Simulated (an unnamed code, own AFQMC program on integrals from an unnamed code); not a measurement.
# Where AFQMC and coupled cluster stand for CH$_{9}$N$_{3}$Sn, singlet

```yaml
atoms:
  - { symbol: C, position_ang: [-1.5628, 1.2293, -0.0241] }
  - { symbol: Sn, position_ang: [0.1444, -0.0699, 0.0317] }
  - { symbol: N, position_ang: [1.7098, 0.3726, 1.2554] }
  - { symbol: N, position_ang: [-0.4786, -1.8679, 0.7840] }
  - { symbol: N, position_ang: [1.0281, -0.0128, -1.8116] }
  - { symbol: H, position_ang: [-2.0671, 1.1554, -0.9986] }
  - { symbol: H, position_ang: [-2.2683, 0.9478, 0.7703] }
  - { symbol: H, position_ang: [-1.2434, 2.2698, 0.1289] }
  - { symbol: H, position_ang: [1.4622, 0.3553, 2.2426] }
  - { symbol: H, position_ang: [2.1354, 1.2755, 1.0560] }
  - { symbol: H, position_ang: [0.2320, -2.5956, 0.7292] }
  - { symbol: H, position_ang: [-1.3215, -2.2309, 0.3430] }
  - { symbol: H, position_ang: [0.3946, -0.2130, -2.5830] }
  - { symbol: H, position_ang: [1.8223, -0.6448, -1.8949] }
```

Basis def2-SVP with its core potentials. Only valence electrons are correlated. Integrals, coupled cluster, full CI and functionals: unnamed code; the random walks run on the same integrals in our own AFQMC program. The CISD trial takes its coefficients from CCSD amplitudes. Released means that phaseless walkers are propagated on without the constraint, phases kept. Error bars are statistical, one sigma. No spin–orbit coupling.

Determinant: RHF, the one that the program's search chose, which needn't be the lowest solution. The geometry is a PBE0/def2-SVP stationary point of this or a neighbouring charge and spin state.

No full CI on the walks' own integrals is used here. The released AFQMC energy serves as the reference, which it does only where one determinant dominates, the energy is flat over the last release times and near the phaseless one (40 meV or 2 meV an electron, half that with transition metals). On small molecules, where full CI could be run and the noise was under 10 meV, such values lay within 10 meV of it in 19 cases of 20, a flattering rate, since the rule was set on those same cases; what remains of the bias isn't in the error bar.

Cautions: no spin-orbit coupling; inner d shell frozen; the released value is read at 0.63 1/Eh with a noise of 19 meV, more than in the cases checked, later times being too noisy (meV from the phaseless value at times in 1/Eh: -2 ± 15 at 0.21, -1 ± 19 at 0.42, 10 ± 19 at 0.63, -20 ± 23 at 0.90).

```
T1 diagnostic                               : 0.0113
weight of the determinant in the CISD state : 0.765
size of the correlated space                : 32 electrons in 114 orbitals
```

```json
{"level": "MP2", "correlation energy (eV)": "-20.6604"}
{"level": "CCSD", "correlation energy (eV)": "-22.0571"}
{"level": "CCSD(T)", "correlation energy (eV)": "-22.6639"}
```

**Question.** Estimate where AFQMC with the constraint released lies against CCSD(T) on the same integrals.

**Answer.** 6.4 ± 1.8 kJ/mol below CCSD(T).

Reference: AFQMC with the constraint released, correlation energy -22.730 ± 0.019 eV.

```tsv
level	E − E(reference) (kJ/mol)	share of correlation (%)
CCSD(T)	6.4 ± 1.8	99.71
ph-AFQMC/CISD	-1.0 ± 2.0	100.05
```

Released energies are given only where the last usable release times agree within the noise; a slower fall can still hide under it.

Wall-clock times with 14 atoms in the input: CCSD(T)/def2-SVP in the unnamed code, 17 s on one NVIDIA H100 GPU, with one thread of AMD EPYC 7R13 (Zen 3). The hosts and some GPUs were shared with other jobs. The unnamed code was a development build.
